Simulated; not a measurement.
## Reading a saddle point

A first-order saddle point of C₂H₄Cl₂, closed shell, PBE0-D4/def2-TZVP, with one imaginary mode of 1650i cm⁻¹:

```xyz
8
angstrom
Cl -2.1453 0.4772 -0.4701
C 0.0168 -0.6964 -0.3392
H 0.1067 -0.6718 -1.4167
H -0.4905 -1.5399 0.1089
C 0.6230 0.2572 0.4701
Cl 1.7066 1.4249 -0.2104
H 0.7727 0.0643 1.5257
H -0.5900 0.6845 0.3317
```

Program: an electronic-structure code. Basis: def2-TZVPP and def2-QZVPP. Cores are frozen in the correlated methods. Extrapolation: Hartree–Fock as exp(−7.88 √X), correlation as X^−2.97.

Question: Which contacts change along the imaginary mode, and what lies on either side? (A judgement: the text doesn't fix the answer.)

Answer: The calculation gives: The step is C₂H₄Cl₂ (ClCCCl) → C₂H₃Cl (C=CCl) + HCl, with the molecules in contact on both sides. Shortening one way: Cl1–H8; lengthening the same way: Cl1–C2, C5–H8.
| pair | one side (Å) | saddle (Å) | other side (Å) |
| --- | --- | --- | --- |
| Cl1–H8 | 2.89 | 1.76 | 1.29 |
| Cl1–C2 | 1.78 | 2.46 | 3.61 |
| C5–H8 | 1.09 | 1.29 | 2.47 |

Question: Which side is lower, and how far does the saddle lie above each? (Judge from chemistry; the value comes from the calculation.)

Answer: The calculation gives: The side with Cl1–C2, C5–H8 short is lower by 68.5 kJ/mol; the saddle lies 277.2 kJ/mol above it and 208.7 kJ/mol above the other (CCSD(T) at an estimated basis limit (MP2 extrapolated from triple and quadruple zeta, plus CCSD(T) − MP2 in triple zeta); electronic energies).

No T1 diagnostic of these runs exceeds 0.023.

For scale, one of the runs: CCSD(T)/def2-TZVPP, 202 basis functions, launched by `dft run in.yaml --threads 4 --pin off --events-out ev --progress --plain --max-ram 9574MiB`. The run took 36 s on 4 CPU threads of a Oxide Virtual Turin-like (shared host), with 2.4 GiB of host memory at its peak.
